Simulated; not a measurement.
```yaml
crystal:
  periodic: [false, false, false]
  atoms:
    - {symbol: C, position_ang: [0.210202, -0.210046, -0.208092]}
    - {symbol: F, position_ang: [0.954217, 0.568541, 0.568498]}
    - {symbol: F, position_ang: [-0.568722, -0.954641, 0.567603]}
    - {symbol: F, position_ang: [-0.563461, 0.563935, -0.959920]}
    - {symbol: H, position_ang: [0.849669, -0.849039, -0.841140]}
basis:
  gaussian: {orbitals: def2-TZVP}
hamiltonian: {xc: pbe0}
relax: {f_tol: 0.004, max_steps: 80}
```

```sh
$ dft run in.yaml --threads 1 --pin off --events-out ev --progress --plain --max-ram 2176MiB
```

Steps of the relaxation (energy above the last step; positions in Å, forces in eV/Å):

```
5
step 1, 3.1 meV
C     0.210   -0.210   -0.208    0.242   -0.241   -0.239
F     0.954    0.569    0.568    0.143    0.092    0.092
F    -0.569   -0.955    0.568   -0.092   -0.143    0.092
F    -0.563    0.564   -0.960   -0.091    0.091   -0.144
H     0.850   -0.849   -0.841   -0.201    0.201    0.199
```

```
5
step 2, 0.4 meV
C     0.211   -0.210   -0.208    0.103   -0.103   -0.102
F     0.958    0.568    0.568    0.049    0.044    0.044
F    -0.569   -0.958    0.568   -0.044   -0.049    0.044
F    -0.563    0.564   -0.963   -0.044    0.044   -0.050
H     0.846   -0.845   -0.837   -0.065    0.065    0.064
```

```
5
step 3, 0.0 meV
C     0.211   -0.211   -0.209    0.001   -0.001   -0.001
F     0.959    0.569    0.569    0.000    0.001    0.001
F    -0.569   -0.960    0.568   -0.001    0.000    0.001
F    -0.564    0.564   -0.965   -0.001    0.001    0.000
H     0.844   -0.844   -0.836    0.001   -0.001   -0.001
```

Close pairs at the end: C1–H5 1.093 Å, C1–F4 1.331 Å, C1–F3 1.331 Å, C1–F2 1.331 Å.

A stationary point of restricted PBE0 after 3 steps (its stability towards spin polarisation wasn't tested); no frequencies were run, so it isn't proven a minimum. 7.5 s on 1 thread of Intel Xeon 6975P-C, shared host.
